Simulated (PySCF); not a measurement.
Two-dimensional NMR puzzle

Compound of formula C$_{4}$H$_{5}$B. Correlations simulated from computed shifts and the bond graph:

HSQC (one-bond C–H):
```csv
δH,δC
7.00,173.6
5.69,137.4
```

COSY cross peaks (H two or three bonds apart, from the bond graph; peaks can be absent where the dihedral angle is near 90°):
```csv
δH,δH
7.04,5.69
7.00,5.69
```

HMBC (two and three bonds, from the bond graph):
```csv
δH,δC
7.04,"173.6, 137.4"
7.00,"173.6, 137.4"
5.69,"173.6, 137.4"
```

A single conformation, gas phase, non-relativistic, fast rotation and ring inversion assumed for equivalent nuclei. Coordinates at the PBE0-D3(BJ)/def2-TZVP level; shieldings: GIAO PBE0/pcSseg-2; PySCF.

Chemical shifts δ = σref − σ; TMS for $^{1}$H, $^{13}$C, all at this level.

Exchangeable hydrogens are left out of these lists.

Q: Work out the connectivity.

A: Borole (SMILES B1C=CC=C1).

Numbering as in the mapped SMILES `[BH:1]1[CH:2]=[CH:3][CH:4]=[CH:5]1`; H(Xn) means a hydrogen on atom n.

- δC 173.6 is C3/C4, an alkene CH (δH 7.00).
- δC 137.4 is C2/C5, an alkene CH (δH 5.69).
- COSY links 7.04–5.69, 7.00–5.69.

Hydrogens on boron are broadened and split by $^{11}$B (spin 3/2, 80 %) and 10B (spin 3). A carbon bonded to boron is broadened by the quadrupolar boron nucleus and is often missing from a measured spectrum. Shifts are as computed. Against solution values, carbons near 30 ppm lie about +3 ppm off and those near 130 ppm about +9 ppm. Of 1211 compounds with measured shifts, 218 miss one by over three times the rms of a fit or turn the order of signals round; such compounds aren't used in these exercises.

Time and hardware: the PBE0/pcSseg-2 NMR shielding run behind this (10 atoms in its input) took 25 s of wall time on one thread of Intel Xeon Platinum 8488C, with a peak memory of 1.1 GiB. The host was shared, so the time is rough.
